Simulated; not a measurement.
Program: an electronic-structure code.

Input file:

```yaml
crystal:
  periodic: [false, false, false]
  atoms:
    - { symbol: Si, position_ang: [-0.714156, 0.860383, -1.69944] }
    - { symbol: H, position_ang: [-0.210255, -0.48606, -1.250569] }
    - { symbol: H, position_ang: [-1.082859, 0.704983, -3.154256] }
    - { symbol: H, position_ang: [0.370419, 1.880655, -1.591147] }
    - { symbol: H, position_ang: [-1.941973, 1.233185, -0.936171] }
    - { symbol: H, position_ang: [0.318329, 0.287535, 1.406366] }
    - { symbol: F, position_ang: [0.008394, 1.229959, 1.217751] }
    - { symbol: H, position_ang: [0.594067, -1.552945, 0.562783] }
    - { symbol: "N", position_ang: [0.753497, -1.206109, 1.505145] }
    - { symbol: H, position_ang: [1.735544, -1.262044, 1.758901] }
    - { symbol: H, position_ang: [0.168991, -1.689441, 2.180937] }
magnetization:
  spin_polarized: true
basis:
  gaussian: { orbitals: "6-31G" }
hamiltonian:
  xc: b3lyp
  dispersion: d4
neb:
  order_check: false
  images: 0
  f_tol: 0.05
  max_iterations: 8
  final_atoms:
    - { symbol: Si, position_ang: [-0.72424796, 1.21124785, -0.68157893] }
    - { symbol: H, position_ang: [0.97090648, -2.16891042, -1.62163698] }
    - { symbol: H, position_ang: [-1.4985367, -0.05388583, -0.85452146] }
    - { symbol: H, position_ang: [0.70095349, 1.11269705, -1.11656374] }
    - { symbol: H, position_ang: [-1.39208886, 2.28501469, -1.50260003] }
    - { symbol: H, position_ang: [0.10867001, 0.20742443, 1.81839079] }
    - { symbol: F, position_ang: [-0.85721523, 1.8186087, 0.92206648] }
    - { symbol: H, position_ang: [0.77435853, -1.6917655, -1.08501738] }
    - { symbol: "N", position_ang: [0.46358179, -0.58849943, 1.30354691] }
    - { symbol: H, position_ang: [1.4706034, -0.67577238, 1.31849011] }
    - { symbol: H, position_ang: [-0.01698696, -1.45605816, 1.49972424] }
  initial_path:
    images:
      - { positions_ang: [[-0.714156, 0.860383, -1.69944], [-0.210255, -0.48606, -1.250569], [-1.082859, 0.704983, -3.154256], [0.370419, 1.880655, -1.591147], [-1.941973, 1.233185, -0.936171], [0.318329, 0.287535, 1.406366], [0.008394, 1.229959, 1.217751], [0.594067, -1.552945, 0.562783], [0.753497, -1.206109, 1.505145], [1.735544, -1.262044, 1.758901], [0.168991, -1.689441, 2.180937]] }
      - { positions_ang: [[-0.6812644, 0.87917212, -1.55457408], [-0.12964093, -0.58145812, -1.09493151], [-1.01819735, 0.60718333, -2.98118071], [0.40980518, 1.86757727, -1.5448236], [-1.94202996, 1.23204806, -0.87763398], [0.3058517, 0.26166074, 1.35580524], [-0.04280294, 1.21064948, 1.03361141], [0.51822997, -1.41431758, 0.39726437], [0.72800573, -1.1571103, 1.45995841], [1.70819884, -1.23710193, 1.69854039], [0.14384217, -1.66820207, 2.10826407]] }
      - { positions_ang: [[-0.64837281, 0.89796123, -1.40970817], [-0.04902685, -0.67685623, -0.93929403], [-0.9535357, 0.50938366, -2.80810543], [0.44919135, 1.85449953, -1.4985002], [-1.94208692, 1.23091112, -0.81909696], [0.2933744, 0.23578648, 1.30524447], [-0.09399989, 1.19133995, 0.84947182], [0.44239294, -1.27569015, 0.23174575], [0.70251447, -1.10811159, 1.41477182], [1.68085368, -1.21215987, 1.63817978], [0.11869334, -1.64696313, 2.03559115]] }
      - { positions_ang: [[-0.61548121, 0.91675035, -1.26484225], [0.03158722, -0.77225435, -0.78365654], [-0.88887405, 0.41158398, -2.63503014], [0.48857753, 1.8414218, -1.4521768], [-1.94214388, 1.22977418, -0.76055994], [0.2808971, 0.20991222, 1.25468371], [-0.14519683, 1.17203043, 0.66533222], [0.3665559, -1.13706273, 0.06622712], [0.6770232, -1.05911289, 1.36958524], [1.65350852, -1.1872178, 1.57781917], [0.0935445, -1.6257242, 1.96291822]] }
      - { positions_ang: [[-0.65173679, 1.01491618, -1.07042115], [0.34469364, -1.23780637, -1.06298335], [-1.09209493, 0.25642738, -2.04152725], [0.55936952, 1.59851355, -1.34030578], [-1.75879221, 1.58152102, -1.00790664], [0.22348807, 0.20908296, 1.44258607], [-0.3825363, 1.38755652, 0.75091031], [0.50249011, -1.32196366, -0.31752105], [0.60587606, -0.90224174, 1.34757246], [1.59254014, -1.01673599, 1.49137615], [0.05670068, -1.56916885, 1.80852022]] }
      - { positions_ang: [[-0.68799237, 1.11308202, -0.87600004], [0.65780006, -1.7033584, -1.34231016], [-1.29531582, 0.10127077, -1.44802436], [0.6301615, 1.3556053, -1.22843476], [-1.57544053, 1.93326786, -1.25525333], [0.16607904, 0.2082537, 1.63048843], [-0.61987576, 1.60308261, 0.83648839], [0.63842432, -1.50686458, -0.70126921], [0.53472893, -0.74537058, 1.32555968], [1.53157177, -0.84625419, 1.40493313], [0.01985686, -1.51261351, 1.65412223]] }
      - { positions_ang: [[-0.72424796, 1.21124785, -0.68157893], [0.97090648, -2.16891042, -1.62163698], [-1.4985367, -0.05388583, -0.85452146], [0.70095349, 1.11269705, -1.11656374], [-1.39208886, 2.28501469, -1.50260003], [0.10867001, 0.20742443, 1.81839079], [-0.85721523, 1.8186087, 0.92206648], [0.77435853, -1.6917655, -1.08501738], [0.46358179, -0.58849943, 1.30354691], [1.4706034, -0.67577238, 1.31849011], [-0.01698696, -1.45605816, 1.49972424]] }
```

Command:

```bash
$ dft run input.yaml --threads 1 --pin off --max-ram 2048MiB --backend cpu --events-out ev --progress --plain --runs-dir out
```

Question: What does the program answer?

Answer: The program refused the input.

```
Error: 2 input errors — fix all and re-run
  1. invalid value for `neb.images`: must be ≥ 1; got 0
  2. invalid value for `neb.initial_path`: its number of entries is 7 where neb.images is 0 — a listed band holds both endpoints and every movable image in path order, neb.images + 2 = 2 entries, and is never re-spaced: set neb.images to 5, or list 2 entries
```

Cost: the B3LYP-D4/6-31G path search behind this (11 atoms in its input) lasted 0.02 s of wall time on one thread of AMD EPYC 9R45 (Zen 5). The host was shared with other jobs. The program was a development build.
